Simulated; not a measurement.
# C3H5F: a reaction over two bond lengths, part 2 of 2

How does the energy of C₃H₅F change over two coordinates at once? A grid of runs gives the map.

RKS PBE0-D4/def2-SVP.

### Step 5. The run at (1.343 Å, 1.398 Å)

input.yaml

```yaml
crystal:
  periodic: [false, false, false]
  atoms:
    - { symbol: H, position_ang: [-0.360424, -0.842953, -0.298846] }
    - { symbol: C, position_ang: [0.804227, -0.242495, -0.786129] }
    - { symbol: C, position_ang: [0.229305, 0.566287, 0.210104] }
    - { symbol: F, position_ang: [0.695698, 1.726591, 0.63806] }
    - { symbol: C, position_ang: [-0.931278, -0.086194, 0.652517] }
    - { symbol: H, position_ang: [1.896076, -0.306512, -0.917702] }
    - { symbol: H, position_ang: [0.26161, -0.302383, -1.737002] }
    - { symbol: H, position_ang: [-0.790799, -1.001418, 1.239559] }
    - { symbol: H, position_ang: [-1.804514, 0.489076, 0.999441] }
basis:
  gaussian: { orbitals: def2-SVP }
hamiltonian:
  xc: pbe0
  dispersion: d4
output:
  forces: true
relax:
  f_tol: 0.02
  max_steps: 50
  escape_saddle: false
  constraints: [{ distance: [0, 4] }, { distance: [0, 1] }]
scf:
  lower_state_search: "off"
```

The run is started by

```sh
$ dft run input.yaml --threads 1 --pin off --max-ram 2560MiB --backend cpu --events-out ev --progress --plain --runs-dir out
```

Output:

```text
Warning: RAYON_NUM_THREADS=1 ignored (pool sized by the plan → 1); use --threads N
The last accepted step is kept in <dir> (removed where the run ends without a failure and the disk answers)
Engine: dft, x86_64-unknown-linux-gnu
Functional definition: PBE0
  parameter a = 0.25
  parameter kappa = 0.804
  parameter beta = 0.06672455060314922
  exchange = (1 - a)*pbe_x(kappa = kappa, mu = beta*pi^2/3) + a*exact_x
  correlation = pbe_c(beta = beta)
these checks for a lower state are left out or cut short: stability, starts, cluster_reference, orbital_swaps, neighbouring_geometries, increment
916 factors; integrals over basis functions are off by at most 3.7e-4 eV
mean field evaluation 1: about -5889.0825 eV, gradient 4.7e1 eV
mean field evaluation 2: about -5887.0250 eV, gradient 5.4e1 eV
mean field evaluation 4: about -5894.4504 eV, gradient 1.8e0 eV
mean field evaluation 8: about -5894.4507 eV, gradient 4.1e-2 eV
mean field evaluation 16: about -5894.4507 eV, gradient 3.8e-6 eV
mean field -5894.45069894 eV, -216.6170677838 hartree, gradient 3.8e-6 eV, S^2 0.000000; 0 other end points of the search recorded, 0 dependent functions left out
the calculation of the forces begins
reference -5894.45071824 eV, -216.6170684930 hartree; 16, 16 occupied and 65, 65 virtual orbitals, 916 factors
relax step   1: F+E_penalty+E_count = -5894.55251582 eV  Δ(F+E_penalty+E_count) = +0.000e0 eV  max|allowed force component| = 2.494e-1 eV/Å  Δτ_max = 0.0000 Å  (14 SCF iters, accepted)
  distance H 0 - C 4 held at 1.343000 Å   reaction = -1.1847e0 eV/Å
  distance H 0 - C 1 held at 1.398001 Å   reaction = -1.1812e0 eV/Å
these checks for a lower state are left out or cut short: stability, starts, cluster_reference, orbital_swaps, neighbouring_geometries, increment
916 factors; integrals over basis functions are off by at most 4.9e-4 eV
mean field -5894.47307790 eV, -216.6178901955 hartree, gradient 1.2e-6 eV, S^2 0.000000; 0 other end points of the search recorded, 0 dependent functions left out
the calculation of the forces begins
reference -5894.47309723 eV, -216.6178909057 hartree; 16, 16 occupied and 65, 65 virtual orbitals, 916 factors
relax step   2: F+E_penalty+E_count = -5894.57490714 eV  Δ(F+E_penalty+E_count) = -2.239e-2 eV  max|allowed force component| = 4.265e-1 eV/Å  Δτ_max = 0.0424 Å  (19 SCF iters, accepted)
  distance H 0 - C 4 held at 1.343000 Å   reaction = -7.8995e-1 eV/Å
  distance H 0 - C 1 held at 1.398001 Å   reaction = -1.5171e0 eV/Å
these checks for a lower state are left out or cut short: stability, starts, cluster_reference, orbital_swaps, neighbouring_geometries, increment
916 factors; integrals over basis functions are off by at most 1.2e-3 eV
mean field -5894.49678252 eV, -216.6187613243 hartree, gradient 2.5e-6 eV, S^2 0.000000; 0 other end points of the search recorded, 0 dependent functions left out
the calculation of the forces begins
reference -5894.49680210 eV, -216.6187620437 hartree; 16, 16 occupied and 65, 65 virtual orbitals, 916 factors
relax step   3: F+E_penalty+E_count = -5894.59866920 eV  Δ(F+E_penalty+E_count) = -2.376e-2 eV  max|allowed force component| = 8.109e-1 eV/Å  Δτ_max = 0.1954 Å  (24 SCF iters, accepted)
  distance H 0 - C 4 held at 1.343000 Å   reaction = +8.2753e-1 eV/Å
  distance H 0 - C 1 held at 1.398001 Å   reaction = -3.2375e0 eV/Å
these checks for a lower state are left out or cut short: stability, starts, cluster_reference, orbital_swaps, neighbouring_geometries, increment
916 factors; integrals over basis functions are off by at most 9.8e-4 eV
mean field evaluation 32: about -5894.5204 eV, gradient 1.9e0 eV
mean field -5894.53155006 eV, -216.6200390076 hartree, gradient 2.9e-6 eV, S^2 0.000000; 0 other end points of the search recorded, 0 dependent functions left out
the calculation of the forces begins
reference -5894.53156977 eV, -216.6200397320 hartree; 16, 16 occupied and 65, 65 virtual orbitals, 916 factors
relax step   4: F+E_penalty+E_count = -5894.63341488 eV  Δ(F+E_penalty+E_count) = -3.475e-2 eV  max|allowed force component| = 4.123e-1 eV/Å  Δτ_max = 0.0483 Å  (19 SCF iters, accepted)
  distance H 0 - C 4 held at 1.343000 Å   reaction = +6.3454e-1 eV/Å
  distance H 0 - C 1 held at 1.398001 Å   reaction = -3.0536e0 eV/Å
these checks for a lower state are left out or cut short: stability, starts, cluster_reference, orbital_swaps, neighbouring_geometries, increment
916 factors; integrals over basis functions are off by at most 1.1e-3 eV
mean field -5894.55704378 eV, -216.6209758846 hartree, gradient 1.0e-6 eV, S^2 0.000000; 0 other end points of the search recorded, 0 dependent functions left out
the calculation of the forces begins
reference -5894.55706354 eV, -216.6209766107 hartree; 16, 16 occupied and 65, 65 virtual orbitals, 916 factors
relax step   5: F+E_penalty+E_count = -5894.65894262 eV  Δ(F+E_penalty+E_count) = -2.553e-2 eV  max|allowed force component| = 2.133e-1 eV/Å  Δτ_max = 0.0787 Å  (20 SCF iters, accepted)
  distance H 0 - C 4 held at 1.343000 Å   reaction = +1.1765e0 eV/Å
  distance H 0 - C 1 held at 1.398001 Å   reaction = -3.6776e0 eV/Å
these checks for a lower state are left out or cut short: stability, starts, cluster_reference, orbital_swaps, neighbouring_geometries, increment
917 factors; integrals over basis functions are off by at most 3.5e-4 eV
mean field -5894.56847110 eV, -216.6213958310 hartree, gradient 1.4e-6 eV, S^2 0.000000; 0 other end points of the search recorded, 0 dependent functions left out
the calculation of the forces begins
reference -5894.56849102 eV, -216.6213965630 hartree; 16, 16 occupied and 65, 65 virtual orbitals, 917 factors
relax step   6: F+E_penalty+E_count = -5894.67045837 eV  Δ(F+E_penalty+E_count) = -1.152e-2 eV  max|allowed force component| = 2.716e-1 eV/Å  Δτ_max = 0.1299 Å  (19 SCF iters, accepted)
  distance H 0 - C 4 held at 1.343000 Å   reaction = +1.8677e0 eV/Å
  distance H 0 - C 1 held at 1.398001 Å   reaction = -4.3381e0 eV/Å
these checks for a lower state are left out or cut short: stability, starts, cluster_reference, orbital_swaps, neighbouring_geometries, increment
917 factors; integrals over basis functions are off by at most 3.4e-4 eV
mean field -5894.57210467 eV, -216.6215293620 hartree, gradient 2.1e-6 eV, S^2 0.000000; 0 other end points of the search recorded, 0 dependent functions left out
the calculation of the forces begins
reference -5894.57212462 eV, -216.6215300952 hartree; 16, 16 occupied and 65, 65 virtual orbitals, 917 factors
relax step   7: F+E_penalty+E_count = -5894.67410755 eV  Δ(F+E_penalty+E_count) = -3.649e-3 eV  max|allowed force component| = 2.208e-1 eV/Å  Δτ_max = 0.0295 Å  (19 SCF iters, accepted)
  distance H 0 - C 4 held at 1.343000 Å   reaction = +2.0044e0 eV/Å
  distance H 0 - C 1 held at 1.398001 Å   reaction = -4.5813e0 eV/Å
these checks for a lower state are left out or cut short: stability, starts, cluster_reference, orbital_swaps, neighbouring_geometries, increment
917 factors; integrals over basis functions are off by at most 3.4e-4 eV
mean field evaluation 64: about -5894.5715 eV, gradient 2.4e-5 eV
mean field -5894.57148448 eV, -216.6215065707 hartree, gradient 1.1e-6 eV, S^2 0.000000; 0 other end points of the search recorded, 0 dependent functions left out
the calculation of the forces begins
reference -5894.57150444 eV, -216.6215073039 hartree; 16, 16 occupied and 65, 65 virtual orbitals, 917 factors
relax step   8: F+E_penalty+E_count = -5894.67349029 eV  Δ(F+E_penalty+E_count) = +6.173e-4 eV  max|allowed force component| = 1.379e-1 eV/Å  Δτ_max = 0.0425 Å  (18 SCF iters, rejected (line search))
  distance H 0 - C 4 held at 1.343000 Å   reaction = +2.0896e0 eV/Å
  distance H 0 - C 1 held at 1.398001 Å   reaction = -4.6381e0 eV/Å
these checks for a lower state are left out or cut short: stability, starts, cluster_reference, orbital_swaps, neighbouring_geometries, increment
917 factors; integrals over basis functions are off by at most 3.4e-4 eV
mean field -5894.57402039 eV, -216.6215997636 hartree, gradient 1.4e-6 eV, S^2 0.000000; 0 other end points of the search recorded, 0 dependent functions left out
the calculation of the forces begins
reference -5894.57404034 eV, -216.6216004967 hartree; 16, 16 occupied and 65, 65 virtual orbitals, 917 factors
relax step   9: F+E_penalty+E_count = -5894.67601962 eV  Δ(F+E_penalty+E_count) = -1.912e-3 eV  max|allowed force component| = 5.723e-2 eV/Å  Δτ_max = 0.0205 Å  (19 SCF iters, accepted)
  distance H 0 - C 4 held at 1.343000 Å   reaction = +2.0428e0 eV/Å
  distance H 0 - C 1 held at 1.398001 Å   reaction = -4.6459e0 eV/Å
these checks for a lower state are left out or cut short: stability, starts, cluster_reference, orbital_swaps, neighbouring_geometries, increment
917 factors; integrals over basis functions are off by at most 3.4e-4 eV
mean field -5894.57415919 eV, -216.6216048645 hartree, gradient 1.5e-6 eV, S^2 0.000000; 0 other end points of the search recorded, 0 dependent functions left out
the calculation of the forces begins
reference -5894.57417920 eV, -216.6216055998 hartree; 16, 16 occupied and 65, 65 virtual orbitals, 917 factors
relax step  10: F+E_penalty+E_count = -5894.67617649 eV  Δ(F+E_penalty+E_count) = -1.569e-4 eV  max|allowed force component| = 6.292e-2 eV/Å  Δτ_max = 0.0283 Å  (18 SCF iters, accepted)
  distance H 0 - C 4 held at 1.343000 Å   reaction = +2.1463e0 eV/Å
  distance H 0 - C 1 held at 1.398001 Å   reaction = -4.7485e0 eV/Å
these checks for a lower state are left out or cut short: stability, starts, cluster_reference, orbital_swaps, neighbouring_geometries, increment
917 factors; integrals over basis functions are off by at most 3.4e-4 eV
mean field -5894.57443136 eV, -216.6216148663 hartree, gradient 9.7e-7 eV, S^2 0.000000; 0 other end points of the search recorded, 0 dependent functions left out
the calculation of the forces begins
reference -5894.57445135 eV, -216.6216156011 hartree; 16, 16 occupied and 65, 65 virtual orbitals, 917 factors
relax step  11: F+E_penalty+E_count = -5894.67644514 eV  Δ(F+E_penalty+E_count) = -2.686e-4 eV  max|allowed force component| = 1.137e-2 eV/Å  Δτ_max = 0.0060 Å  (15 SCF iters, accepted)
  distance H 0 - C 4 held at 1.343000 Å   reaction = +2.1496e0 eV/Å
  distance H 0 - C 1 held at 1.398001 Å   reaction = -4.7654e0 eV/Å
Total energy: -5894.67646513 eV, -216.6253645384 hartree
Atom 0 at    -0.383323    -0.750923    -0.391621 Å, force    -4.921925    -1.132993     3.160008 eV/Å
Atom 1 at     0.792001    -0.131500    -0.826746 Å, force     4.006909     2.109441    -1.482609 eV/Å
Atom 2 at     0.298148     0.501715     0.253100 Å, force    -0.004834     0.001842     0.008965 eV/Å
Atom 3 at     0.922485     1.486504     0.880356 Å, force    -0.000808     0.000369     0.000695 eV/Å
Atom 4 at    -0.953373    -0.139820     0.659686 Å, force     0.923795    -0.972020    -1.684165 eV/Å
Atom 5 at     1.822263     0.078591    -1.166754 Å, force    -0.004410    -0.001436     0.001503 eV/Å
Atom 6 at     0.234111    -0.678325    -1.595078 Å, force     0.002197    -0.003523    -0.005400 eV/Å
Atom 7 at    -0.857104    -0.824226     1.512956 Å, force     0.000187     0.001477     0.000466 eV/Å
Atom 8 at    -1.875307     0.457984     0.674103 Å, force    -0.001112    -0.003156     0.000537 eV/Å
Dipole moment:    -0.046877    -0.165558    -0.172892 e Å
Checks for a lower state left out: stability, starts, cluster_reference, orbital_swaps, neighbouring_geometries, increment
```

Run time: 28 s. Hardware: 1 thread of Intel Xeon Platinum 8259CL at 2.50GHz (Skylake/Cascade Lake), shared host; peak memory 0.15 GiB.

The steps of the relaxation:

| step | energy from step 1 (eV) | largest force component (eV/Å) |
| --- | --- | --- |
| 1 | 0.0000 | 0.2494 |
| 2 | -0.0224 | 0.4265 |
| 3 | -0.0462 | 0.8109 |
| 4 | -0.0809 | 0.4123 |
| 5 | -0.1064 | 0.2133 |
| 6 | -0.1179 | 0.2716 |
| 7 | -0.1216 | 0.2208 |
| 8 | -0.1210 | 0.1379 |
| 9 | -0.1235 | 0.0572 |
| 10 | -0.1237 | 0.0629 |
| 11 | -0.1239 | 0.0114 |

Distances of close pairs at the start and the end, largest changes first:

| bond | before (Å) | after (Å) | change (Å) |
| --- | --- | --- | --- |
| C3–C5 | 1.403 | 1.464 | +0.061 |
| C2–C3 | 1.406 | 1.346 | -0.060 |
| C2–H6 | 1.102 | 1.105 | +0.003 |
| C5–H9 | 1.102 | 1.099 | -0.003 |
| C3–F4 | 1.322 | 1.324 | +0.002 |
| C5–H8 | 1.096 | 1.098 | +0.002 |
| C2–H7 | 1.096 | 1.096 | -0.001 |
| H1–C5 | 1.343 | 1.343 | +0.000 |

That is −6 kJ/mol from the zero.

### Step 6. Energy over the grid

100 points were computed. Energies in kJ/mol, from a guessed transition structure relaxed with its forming and breaking bonds held:

```csv
"distance H1–C2 (bond that breaks) (Å) ↓, distance H1–C5 (bond that forms) (Å) →",0.963,1.059,1.192,1.343,1.507,1.682,1.867,2.059,2.258,2.463
2.163,−257,−292,−280,−226,−150,−67,16,92,117,97
1.999,−227,−263,−252,−200,−125,−42,39,83,58,39
1.839,−185,−223,−215,−165,−93,−13,50,18,−7,−26
1.686,−129,−170,−167,−122,−55,21,−17,−50,−76,−95
1.539,−54,−102,−106,−69,−10,−40,−84,−120,−146,−164
1.398,43,−14,−30,−6,−38,−99,−148,−186,−213,−231
1.267,163,94,61,10,−77,−146,−200,−240,−268,−286
1.146,311,227,136,7,−94,−172,−231,−273,−301,−319
1.040,482,366,183,36,−78,−164,−227,−271,−301,−317
0.963,571,448,250,89,−35,−127,−193,−239,−269,−286
```

The dipole moment (D) at each point:

| distance H1–C2 (bond that breaks) (Å) ↓, distance H1–C5 (bond that forms) (Å) → | 0.963 | 1.059 | 1.192 | 1.343 | 1.507 | 1.682 | 1.867 | 2.059 | 2.258 | 2.463 |
| --- | --- | --- | --- | --- | --- | --- | --- | --- | --- | --- |
| 2.163 | 1.41 | 1.40 | 1.37 | 1.30 | 1.20 | 1.06 | 0.91 | 0.76 | 0.72 | 0.72 |
| 1.999 | 1.36 | 1.35 | 1.32 | 1.27 | 1.17 | 1.05 | 0.90 | 0.80 | 0.81 | 0.80 |
| 1.839 | 1.31 | 1.31 | 1.28 | 1.23 | 1.15 | 1.05 | 0.94 | 0.92 | 0.94 | 0.93 |
| 1.686 | 1.26 | 1.26 | 1.24 | 1.21 | 1.16 | 1.12 | 1.04 | 1.05 | 1.07 | 1.07 |
| 1.539 | 1.22 | 1.22 | 1.22 | 1.22 | 1.24 | 1.15 | 1.14 | 1.16 | 1.18 | 1.20 |
| 1.398 | 1.19 | 1.19 | 1.22 | 1.17 | 1.24 | 1.19 | 1.21 | 1.25 | 1.28 | 1.31 |
| 1.267 | 1.16 | 1.17 | 1.24 | 1.21 | 1.22 | 1.23 | 1.27 | 1.31 | 1.36 | 1.39 |
| 1.146 | 1.15 | 1.15 | 1.21 | 1.20 | 1.22 | 1.25 | 1.30 | 1.36 | 1.40 | 1.44 |
| 1.040 | 1.18 | 1.12 | 1.16 | 1.18 | 1.21 | 1.26 | 1.32 | 1.37 | 1.43 | 1.47 |
| 0.963 | 1.55 | 1.16 | 1.15 | 1.18 | 1.21 | 1.26 | 1.32 | 1.38 | 1.43 | 1.47 |

### Step 7. What came out

What follows sums up all 2 parts.

```
               quantity                                                                               value
           lowest point                                                     (2.463 Å, 1.146 Å), −319 kJ/mol
 highest computed point                                     (0.963 Å, 0.963 Å), 890 kJ/mol above the lowest
      dipole moment (D)  0.72 at (2.258 Å, 2.163 Å) to 1.55 at (0.963 Å, 0.963 Å); 1.44 at the lowest point
time for the whole task                                                     22 min on 1 thread, shared host
```

**Reading.** The lowest computed point is at (2.463 Å, 1.146 Å), −319 kJ/mol from a guessed transition structure relaxed with its forming and breaking bonds held. It lies at the edge of the scanned range, so the true minimum may lie outside. The highest computed point, (0.963 Å, 0.963 Å), lies 890 kJ/mol above the lowest. The reference is spin-restricted, so regions with a bond pulled apart lie too high.
